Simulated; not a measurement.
Cohesive energy (eV/atom) of 21 transition metals, computed with PBEsol (plane waves, PAW) and with r²SCAN (PAW). The set holds measured phases with no doubt noted on the run or the magnetic state but for the caveats below. 4 more of the class have both values but aren't in it, for one of these reasons: built or high-temperature cells, doubts on the run or the magnetic state, unlike cells, values of zero, layered or molecular crystals. Solids without a value at one level (not run, failed, or a magnetic order lost), or held back for tests, aren't counted.

All rows, in order of the shift (worked out from unrounded values):

| solid | PBEsol | r²SCAN | shift (eV/atom) |
|---|---|---|---|
| hcp Tc | 7.85 | 6.26 | -1.59 |
| bcc Mo | 7.12 | 5.63 | -1.49 |
| hcp Ru | 7.77 | 6.29 | -1.48 |
| hcp Os | 9.49 | 8.12 | -1.37 |
| hcp Re | 8.82 | 7.54 | -1.27 |
| fcc Ir | 8.39 | 7.12 | -1.26 |
| fcc Rh | 6.68 | 5.44 | -1.24 |
| bcc W | 9.18 | 7.97 | -1.21 |
| hcp Ti | 5.83 | 4.67 | -1.16 |
| hcp Co | 5.84 | 4.70 | -1.15 |
| hcp Zr | 6.79 | 5.68 | -1.11 |
| bcc Fe | 5.67 | 4.66 | -1.01 |
| bcc Ta | 8.95 | 7.96 | -1.00 |
| fcc Ni | 5.47 | 4.65 | -0.82 |
| hcp Hf | 7.06 | 6.36 | -0.70 |
| hcp Sc | 4.54 | 3.99 | -0.55 |
| hcp Y | 4.61 | 4.08 | -0.53 |
| fcc Pd | 4.44 | 4.09 | -0.35 |
| fcc Au | 3.73 | 3.43 | -0.31 |
| fcc Ag | 3.09 | 2.87 | -0.22 |
| fcc Cu | 4.08 | 3.89 | -0.18 |

The shift from PBEsol to r²SCAN has a median of -1.11 eV/atom, and eight in ten lie between -1.48 eV/atom and -0.31 eV/atom; r²SCAN is the larger in 0 of 21. Each level is at its own cell, so the shift holds the change of volume too.

The program's runs of these crystals have no spin polarisation, but for bcc Fe, hcp Co, fcc Ni. A magnetic state wasn't tried for fcc Pd, hcp Sc, hcp Ti, hcp Y, fcc Rh with meta-GGA or hybrid levels, which favour moments.

Density-functional runs with spin start from parallel moments for bcc Fe, parallel moments for hcp Co, parallel moments for fcc Ni.

Spin–orbit coupling is left out, also for the solids with elements from indium on (bcc Ta, hcp Os, bcc W, fcc Ir, hcp Re, hcp Hf, fcc Au); its size isn't shown.

Free atoms are spin-polarised, in the lowest state found; at levels without +SOC their spin–orbit coupling is left out. Each level is taken at its own relaxed cell. The program's density-functional and Hartree–Fock values are scalar-relativistic unless marked +SOC, with PAW data made under PBE.
